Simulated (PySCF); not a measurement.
Homolysis of single bonds, series B SiH3-H. Gas-phase values, no solvent. Strings in code marks are SMILES.

The highest occupied spin orbital from two functionals at the same geometries (M06-2X/def2-TZVP), both in PySCF: PBE-D3(BJ)/def2-TZVP and M06-2X/def2-TZVP. 

```json
[
 {"species": "radical fragment (`[SiH3]`)", "M06-2X/def2-TZVP (eV)": "-7.19"},
 {"species": "radical fragment (`[SiH3][B][SiH3]`)", "M06-2X/def2-TZVP (eV)": "-6.41"},
 {"species": "radical fragment (`[BH][SiH3]`)", "M06-2X/def2-TZVP (eV)": "-6.72"},
 {"species": "radical fragment (`[BH2]`)", "M06-2X/def2-TZVP (eV)": "-7.04"}
]
```

What does PBE-D3(BJ)/def2-TZVP give for each?


- radical fragment (`[SiH3]`): -5.33
- radical fragment (`[SiH3][B][SiH3]`): -4.53
- radical fragment (`[BH][SiH3]`): -4.76
- radical fragment (`[BH2]`): -4.96
Over these rows, drawn at random from the members with no instability flagged (it was tested for open shells, ions and some series alone), PBE minus M06-2X: mean +1.94 eV, from +1.85 eV to +2.08 eV.
